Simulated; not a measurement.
Program: an electronic-structure code.

Input file:

```yaml
crystal:
  periodic: [false, false, false]
  atoms:
    - { symbol: Al, position_ang: [0.080235, 0.088455, 0.077746] }
    - { symbol: Cl, position_ang: [-0.134339, 0.067639, 2.115846] }
    - { symbol: H, position_ang: [1.47266, 0.230468, -0.66701] }
    - { symbol: C, position_ang: [-1.443433, -0.148133, -1.051416] }
    - { symbol: H, position_ang: [-1.567305, -1.210889, -1.187318] }
    - { symbol: H, position_ang: [-2.387445, 0.179523, -0.579202] }
    - { symbol: H, position_ang: [-1.573044, 0.405585, -2.023389] }
basis:
  gaussian: { orbitals: def2-SVP }
hamiltonian:
  xc: b3lyp
  dispersion: d4
md:
  timestep: 0.25
  n_steps: 25
  ensemble: nve
  temperature: 3000.0
  initial_velocities: maxwell_boltzmann
  seed: 905156
  friction: 0.01
```

Launched with:

```bash
$ dft run input.yaml --threads 1 --pin off --max-ram 2048MiB --backend cpu --events-out ev --progress --plain --runs-dir out
```

Problem. What happens when this is run?

Solution. The input was rejected before any iteration.

```
Error: invalid value for `md.friction`: only applies to ensemble: nvt_langevin or npt_langevin — drop it or switch ensemble
```

Run time: the B3LYP-D4/def2-SVP dynamics run behind this (7 atoms in its input) lasted 0.02 s of wall time on one thread of Arm Neoverse V2. The host was shared, so the time is rough. The program was a development build.
